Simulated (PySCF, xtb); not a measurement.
One start, two levels: C2H3 (intended: SMILES [CH]=C), bond C1-H3 stretched by 0.9 A.

```xyz
5

C      0.4050     0.3798    -0.5165
C      0.0929    -0.4904     0.3797
H     -0.4076     1.9022    -1.4522
H     -0.8801    -0.5436     0.8759
H      0.7897    -1.2483     0.7130
```
Charge 0, spin multiplicity 2.

With GFN2-xTB (xtb) the first stationary point (minimum) lies 70.3 kcal/mol below the start; the intended bonds are there; point group Cs.

Q: What does B3LYP-D3(BJ)/def2-SVP, unrestricted, density fitting in PySCF give from the same start?

A: The same connectivity: the first stationary point (minimum) lies 74.6 kcal/mol below the start; the intended bonds are there; point group Cs.
Bonds (Å): C1–C2 1.312, C1–H3 1.091, C2–H4 1.103, C2–H5 1.098; angles (°): C2–C1–H3 138.2, C1–C2–H4 121.9, C1–C2–H5 122.2, H4–C2–H5 115.9. GFN2-xTB: This xTB method has no spin polarisation; the multiplicity only sets the occupations.
B3LYP-D3(BJ): <S²> = 0.76. Bonds are judged by distance (1.2 times the sum of covalent radii, 1.32 for bridging hydrogen, 1.5 where pieces are held stiffly; atoms across a flat four-ring of two O, N, S or halogen bridges, and doubly bridged s-block atoms, are not joined).
